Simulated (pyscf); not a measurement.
PySCF, gas phase, ωB97X-D3(BJ)/def2-SVP geometries.

Problem. For the elementary gas-phase step CH₄ + H₃C–AlH–NH₂ → H₃C–Al(CH₃)–NH₂ + H₂ (singlet surface; C–H, Al–H broken, Al–C, H–H formed), what barrier and reaction energy does ωB97X-D3(BJ)/def2-TZVP give, measured from the separated reactants?

Solution. ΔE‡ = 37.9 kcal/mol, ΔE = +5.7 kcal/mol. ωB97M-D3(BJ)/def2-TZVP gives 39.0 kcal/mol and +6.5 kcal/mol. Zero-point energy shifts the barrier by -1.0 kcal/mol. It is a four-centre exchange, with an imaginary mode of 1429i cm⁻¹. At the saddle there is also a short Al–H contact that neither side keeps. The same reactants have a lower exit, to H₃C–AlH–CH₃ + NH₃ (barrier +30.2 kcal/mol at ωB97M-D3(BJ)/def2-TZVP, against +39.0 kcal/mol here). This is the saddle that the search found; another between the same sides may lie lower.
